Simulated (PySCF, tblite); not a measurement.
# H7NF4, a solvent cluster as drawn: NMR shifts, interaction energy, spin-spin couplings and core binding energies, part 4 of 4

tblite 0.8.0 and PySCF 2.14.0. Atoms count from 0, parts from 1. Earlier steps stand in the parts before.

## 8. X-ray photoelectron lines: SCAN, X2C

What the job is given:

```
{"job": {"kind": "xps", "holes": 3}, "charge": 0, "multiplicity": 1, "parts": [{"atoms": "0-3", "charge": 0, "multiplicity": 1}, {"atoms": "4-5", "charge": 0, "multiplicity": 1}, {"atoms": "6-7", "charge": 0, "multiplicity": 1}, {"atoms": "8-9", "charge": 0, "multiplicity": 1}, {"atoms": "10-11", "charge": 0, "multiplicity": 1}]}
N      0.564290     0.388220    -0.495613
H      0.467006     1.279524    -0.000990
H     -0.309022    -0.132786    -0.485493
H      1.348344    -0.170079    -0.104087
F      1.655393     1.320125    -2.594238
H      0.872492     0.662169    -1.486197
F      2.907139    -0.878611    -0.134738
H      3.301177    -0.515764    -0.949917
F      1.008004     3.089660    -1.046270
H      1.345941     2.559073    -1.772644
F      3.620246     0.152226    -2.191340
H      2.802812     0.708596    -2.448239
```

With the program's defaults for keys left out, this is: delta-SCF UKS SCAN, pcX-2 on the ionised atom, pcseg-1 elsewhere, spin-free X2C.

Output:

```text
ground state, core basis on atom 0 (N), 136 functions
  cycle   1  E = -458.46077018  |g| = 9.43e-01
  cycle   2  E = -458.29193714  |g| = 1.44e+00
  cycle   3  E = -458.59750094  |g| = 1.31e-01
  cycle   4  E = -458.59988018  |g| = 5.37e-02
  cycle   5  E = -458.60031732  |g| = 1.19e-02
  cycle   6  E = -458.60033740  |g| = 4.74e-03
  cycle   7  E = -458.60034180  |g| = 3.73e-04
  E(ground) = -458.58230381 Eh
hole in N 1s of atom 0
  cycle   1  E = -442.89516871  |g| = 1.85e+00
  cycle   2  E = -441.11232536  |g| = 2.45e+00
  cycle   3  E = -443.32067060  |g| = 8.16e-01
  cycle   4  E = -443.52612940  |g| = 3.06e-01
  cycle   5  E = -443.55360816  |g| = 7.14e-02
  cycle   6  E = -443.55483672  |g| = 3.80e-02
  cycle   7  E = -443.55526954  |g| = 1.19e-02
  cycle   8  E = -443.55531931  |g| = 3.61e-03
  cycle   9  E = -443.55532142  |g| = 2.81e-03
  cycle  10  E = -443.55532483  |g| = 6.61e-04
  cycle  11  E = -443.55532473  |g| = 1.61e-04
  E(ion) = -443.53686150 Eh   <S^2> = 0.7631   hole on atom = 1.000   binding energy = 409.407 eV
ground state, core basis on atom 4 (F), 136 functions
  cycle   1  E = -458.62848555  |g| = 1.24e-01
  cycle   2  E = -458.62760247  |g| = 9.75e-02
  cycle   3  E = -458.62812741  |g| = 7.27e-02
  cycle   4  E = -458.62880866  |g| = 5.76e-03
  cycle   5  E = -458.62881244  |g| = 6.61e-04
  cycle   6  E = -458.62881307  |g| = 1.95e-04
  E(ground) = -458.61554079 Eh
hole in F 1s of atom 4
  cycle   1  E = -432.33163568  |g| = 2.59e+00
  cycle   2  E = -432.34948103  |g| = 2.11e+00
  cycle   3  E = -433.19371659  |g| = 3.42e-01
  cycle   4  E = -433.20231922  |g| = 2.65e-01
  cycle   5  E = -433.22381131  |g| = 2.48e-02
  cycle   6  E = -433.22388715  |g| = 1.84e-02
  cycle   7  E = -433.22399534  |g| = 2.85e-03
  cycle   8  E = -433.22399581  |g| = 1.69e-03
  cycle   9  E = -433.22399665  |g| = 3.67e-04
  E(ion) = -433.22060611 Eh   <S^2> = 0.7568   hole on atom = 1.000   binding energy = 691.031 eV
ground state, core basis on atom 10 (F), 136 functions
  cycle   1  E = -458.63150413  |g| = 1.28e-01
  cycle   2  E = -458.63011177  |g| = 1.14e-01
  cycle   3  E = -458.63136383  |g| = 6.80e-02
  cycle   4  E = -458.63205823  |g| = 4.78e-03
  cycle   5  E = -458.63206022  |g| = 9.92e-04
  cycle   6  E = -458.63206198  |g| = 2.25e-04
  E(ground) = -458.61848223 Eh
hole in F 1s of atom 10
  cycle   1  E = -432.30860492  |g| = 2.58e+00
  cycle   2  E = -432.28329893  |g| = 2.12e+00
  cycle   3  E = -433.11391808  |g| = 4.74e-01
  cycle   4  E = -433.12633747  |g| = 4.10e-01
  cycle   5  E = -433.17842193  |g| = 3.83e-02
  cycle   6  E = -433.17865833  |g| = 2.75e-02
  cycle   7  E = -433.17889085  |g| = 3.43e-03
  cycle   8  E = -433.17889323  |g| = 2.27e-03
  cycle   9  E = -433.17889544  |g| = 4.57e-04
  E(ion) = -433.17459640 Eh   <S^2> = 0.7568   hole on atom = 1.000   binding energy = 692.363 eV

== part 1 alone, relaxed ==
ground state, core basis on atom 0 (N), 60 functions
  cycle   1  E = -56.53553892  |g| = 4.41e-01
  cycle   2  E = -56.47624606  |g| = 6.95e-01
  cycle   3  E = -56.57729427  |g| = 2.61e-02
  cycle   4  E = -56.57737197  |g| = 5.71e-03
  cycle   5  E = -56.57737475  |g| = 1.53e-03
  cycle   6  E = -56.57737544  |g| = 3.13e-05
  E(ground) = -56.57676154 Eh
hole in N 1s of atom 0
  cycle   1  E = -41.01425549  |g| = 1.84e+00
  cycle   2  E = -40.68944175  |g| = 1.86e+00
  cycle   3  E = -41.65372122  |g| = 2.82e-01
  cycle   4  E = -41.67429646  |g| = 1.72e-02
  cycle   5  E = -41.67438947  |g| = 6.97e-03
  cycle   6  E = -41.67441114  |g| = 1.62e-03
  cycle   7  E = -41.67441343  |g| = 5.38e-04
  cycle   8  E = -41.67441353  |g| = 1.10e-04
  E(ion) = -41.67332717 Eh   <S^2> = 0.7640   hole on atom = 1.000   binding energy = 405.543 eV

== part 2 alone, relaxed ==
ground state, core basis on atom 0 (F), 50 functions
  cycle   1  E = -100.49886820  |g| = 5.89e-01
  cycle   2  E = -100.42202376  |g| = 9.83e-01
  cycle   3  E = -100.54813712  |g| = 2.43e-02
  cycle   4  E = -100.54819376  |g| = 5.03e-03
  cycle   5  E = -100.54819620  |g| = 7.87e-04
  cycle   6  E = -100.54819662  |g| = 2.40e-05
  E(ground) = -100.54364760 Eh
hole in F 1s of atom 0
  cycle   1  E = -74.20339078  |g| = 2.56e+00
  cycle   2  E = -74.31355747  |g| = 1.98e+00
  cycle   3  E = -75.02605236  |g| = 2.13e-01
  cycle   4  E = -75.03288173  |g| = 1.33e-02
  cycle   5  E = -75.03290523  |g| = 5.30e-03
  cycle   6  E = -75.03291246  |g| = 7.41e-04
  cycle   7  E = -75.03291222  |g| = 1.57e-04
  E(ion) = -75.03533190 Eh   <S^2> = 0.7564   hole on atom = 1.000   binding energy = 694.117 eV
```

It took 16 s on 1 thread of Arm Neoverse V1, shared host; peak memory 0.49 GiB.

Binding energies by hole, beside the orbital energy of the ground state; the difference holds orbital relaxation and, for a density functional, its self-interaction error:

| hole | stands for | ΔSCF (eV) | −ε (eV) | ⟨S²⟩ |
| --- | --- | --- | --- | --- |
| N1s on N0 | N0 | 409.41 | 389.2 | 0.763 |
| F1s on F4 | F4 | 691.03 | 665.1 | 0.757 |
| F1s on F10 | F10 | 692.36 | 665.9 | 0.757 |

## 9. Comparing the runs

Energies in kcal/mol, with wall time:

| run | counterpoise | BSSE | electrostatic | Pauli | orbital | dispersion | time |
| --- | --- | --- | --- | --- | --- | --- | --- |
| wB97M-D3(BJ)/def2-SVPD | -134.8 | 3.52 | -136.1 | 212.4 | -210.1 | -4.41 | 55 s |
| PBE0-D3(BJ)/def2-SVPD | -140.8 | 3.67 | -135.7 | 205.8 | -212.3 | -2.29 | 22 s |

## 10. Outcome

The summary covers parts 1 to 4.

| quantity | value |
| --- | --- |
| binding energy (GFN2-xTB) | -51.23 kcal/mol |
| point group | C1 |
| rotational constants (main isotopes) | 3.42, 1.84, 1.40 GHz |
| shieldings of H, N (PBE0/pcSseg-2) | H11 15.7, H5 18.2, H7 19.2, H9 21.3, H3 22.8, H1 26.7, H2 28.7, N0 227.0 ppm and more |
| interaction energy, counterpoise (wB97M-D3(BJ)/def2-SVPD) | -134.8 kcal/mol |
| superposition error | 3.52 kcal/mol |
| binding energy (with deformation) | -49.53 kcal/mol |
| largest coupling of the table (B3LYP/pcJ-1) | 1J(F,H) F8–H9, 360.7 Hz |
| F1s binding energies, SCAN/pcX-2 (standing for 2 of 4 atoms) | F10 692.36, F4 691.03 eV |
| N1s binding energies, SCAN/pcX-2 | N0 409.41 eV |
| range of the interaction energy over the runs of this table | -140.8 to -134.8 kcal/mol |

In words: Bonds broke on relaxing, so the results belong to the rearranged structure. New bonds formed on relaxing, so the results belong to the rearranged structure. At its xTB geometry the search ends with the contact N0···H5 (bond, 1.08 Å); 6 starts can't prove it the lowest minimum. Further contacts there: H11···F4 (hydrogen bond, 1.35 Å), H7···F10 (hydrogen bond, 1.50 Å). A later relaxation moves these distances. Shifts at one fixed geometry are not the observed spectrum, which averages over the motion. At this geometry H5 has moved to N0 of another part (1.07 Å), so this energy is mostly that of cutting a chemical bond between strained fragments, not an intermolecular interaction. The parts are strongly deformed in the cluster, so the interaction energy holds bonds cut by the partition and is not to be read as the attraction of intact molecules. Density functionals describe couplings to fluorine poorly, F–F couplings above all, so those rows are rough. The F1s levels kept as sound span 1.33 eV, from F4 up to F10. Only 2 of the 4 F atoms are covered by sound results. The interaction energy runs from -140.8 (PBE0-D3(BJ)/def2-SVPD) to -134.8 kcal/mol (wB97M-D3(BJ)/def2-SVPD).
